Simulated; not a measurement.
# CH2NO (SMILES C=N[O]): UBCCD(T)/STO-3G

What is the energy change on altering one bond length of CH2NO at UBCCD(T)/STO-3G? 

The calculation is run with an electronic-structure code.

58 further runs of the same task are left out: 58 set aside as unsound or not needed.

## 1. The system as given

The species is CH2NO (5 atoms), meant as a doublet with charge 0. SMILES: `C=N[O]`. The shape is that of a GFN2-xTB optimisation.

Bond lengths: C1–N2 1.249 Å, N2–O3 1.213 Å, C1–H4 1.088 Å, C1–H5 1.076 Å. Angles: C1–N2–O3 141.9°, N2–C1–H4 123.2°, N2–C1–H5 118.4°, H4–C1–H5 118.4°.

## 2. The energy at UBCCD(T)/STO-3G

input.yaml

```yaml
crystal:
  periodic: [false, false, false]
  atoms:
    - {symbol: C, position_ang: [-0.360350, 0.293030, -0.157290]}
    - {symbol: N, position_ang: [0.651970, -0.149800, 0.425370]}
    - {symbol: O, position_ang: [1.319840, -1.154690, 0.548480]}
    - {symbol: H, position_ang: [-0.973290, -0.307680, -0.826120]}
    - {symbol: H, position_ang: [-0.638170, 1.319140, 0.009570]}
basis:
  gaussian:
    orbitals: STO-3G
magnetization:
  spin_polarized: true
  initial_magnetization: 1
accuracy: high
scf:
  omitted_lower_state_checks: [cluster_reference, increment]
correlation:
  method: bccd_t
  frozen_orbitals: {C: 1, H: 0, "N": 1, O: 1}
```

The run is started by

```bash
$ dft run input.yaml --threads 1 --pin off --max-ram 2610MiB --events-out events.jsonl --progress --plain --runs-dir runs
```

The program printed, cut to the lines that bear on the results:

```text
Warning: RAYON_NUM_THREADS=1 ignored (pool sized by the plan → 1); use --threads N
Functional definition: HF
  name "HF"
[...]
296 factors; integrals over basis functions are off by at most 2.3e-8 eV
[...]
mean field -4518.08951337 eV, -166.0367271454 hartree, gradient 1.7e-8 eV, S^2 1.006886; 2 other end points of the search recorded, 0 dependent functions left out
3 core orbitals not correlated: weight in the atoms' cores, before any rotation towards them, 1.000 or more for the frozen orbitals, at most 0.000 for the correlated occupied ones
reference -4518.08951337 eV, -166.0367271454 hartree; 9, 8 occupied and 5, 6 virtual orbitals, 296 factors
second order -3.50045635 eV of doubles, -0.00000000 eV of singles
cycle   1  -4.17586736 eV  change   -6.8e-1 eV  update   1.0e-1
[...]
cycle  33  -4.87475520 eV  change   6.7e-11 eV  update   1.7e-9
perturbative correction -0.19183169 eV, -0.0070496848 hartree
Total energy: -4523.15610027 eV, -166.2229207795 hartree
Checks for a lower state left out: cluster_reference, increment
```

Wall time 0.32 s (1 thread of Arm Neoverse V2, shared host).

## 3. The distorted shape at the same level

run.yaml

```yaml
crystal:
  periodic: [false, false, false]
  atoms:
    - {symbol: C, position_ang: [-0.290892, 0.036491, -0.199007]}
    - {symbol: "N", position_ang: [0.721428, -0.406339, 0.383653]}
    - {symbol: O, position_ang: [1.389298, -1.411229, 0.506763]}
    - {symbol: H, position_ang: [-0.903832, -0.564219, -0.867837]}
    - {symbol: H, position_ang: [-0.638170, 1.319140, 0.009570]}
basis:
  gaussian: {orbitals: STO-3G}
magnetization: {spin_polarized: true, initial_magnetization: 1}
correlation: {method: bccd_t, frozen_orbitals: {C: 1, H: 0, "N": 1, O: 1}}
accuracy: high
scf: {omitted_lower_state_checks: [cluster_reference, increment]}
```

The run is started by

```bash
$ dft run run.yaml --threads 1 --pin off --max-ram 2610MiB --events-out events.jsonl --progress --plain --runs-dir runs
```

The program printed, cut to the lines that bear on the results:

```text
Warning: RAYON_NUM_THREADS=1 ignored (pool sized by the plan → 1); use --threads N
[... 2 set-up lines as earlier in the session ...]
[...]
295 factors; integrals over basis functions are off by at most 3.4e-9 eV
[...]
mean field -4517.00892107 eV, -165.9970161106 hartree, gradient 3.7e-8 eV, S^2 1.024859; 2 other end points of the search recorded, 0 dependent functions left out
3 core orbitals not correlated: weight in the atoms' cores, before any rotation towards them, 1.000 or more for the frozen orbitals, at most 0.000 for the correlated occupied ones
reference -4517.00892107 eV, -165.9970161106 hartree; 9, 8 occupied and 5, 6 virtual orbitals, 295 factors
second order -3.69178935 eV of doubles, -0.00000000 eV of singles
cycle   1  -4.42634106 eV  change   -7.3e-1 eV  update   1.1e-1
[...]
cycle  33  -5.20693926 eV  change   6.4e-10 eV  update   1.3e-9
perturbative correction -0.20049913 eV, -0.0073682069 hartree
Total energy: -4522.41635945 eV, -166.1957358060 hartree
Checks for a lower state left out: cluster_reference, increment
```

It took 0.32 s on 1 thread of Arm Neoverse V2, shared host.

## 4. What came out

At UBCCD(T)/STO-3G, 3 core orbitals frozen:

| quantity | value |
| --- | --- |
| first shape: total energy | -166.22292 Eh |
| first shape: correlation energy (3 core orbitals frozen) | -186.2 mEh |
| first shape: (T) correction | -7.05 mEh |
| first shape: ⟨S²⟩ of the reference determinant | 1.007 |
| distorted shape: total energy | -166.19574 Eh |
| distorted shape: correlation energy (3 core orbitals frozen) | -198.7 mEh |
| distorted shape: (T) correction | -7.37 mEh |
| distorted shape: ⟨S²⟩ of the reference determinant | 1.025 |
| energy change with the C1–H5 bond stretched from 1.076 to 1.345 Å | 0.740 eV |

**Reading.** With the C1–H5 bond stretched from 1.076 to 1.345 Å the energy rises by 0.74 eV (17.1 kcal/mol). The first shape isn't relaxed at this level, so the change isn't measured from a minimum. The minimal basis adds a large error of its own. ⟨S²⟩ (first shape) is 1.01 where a pure doublet has 0.75: the reference is spin-contaminated. The triples (first shape) make up 3.8 % of the correlation energy. ⟨S²⟩ (distorted shape) is 1.02 where a pure doublet has 0.75: the reference is spin-contaminated. The triples (distorted shape) make up 3.7 % of the correlation energy.
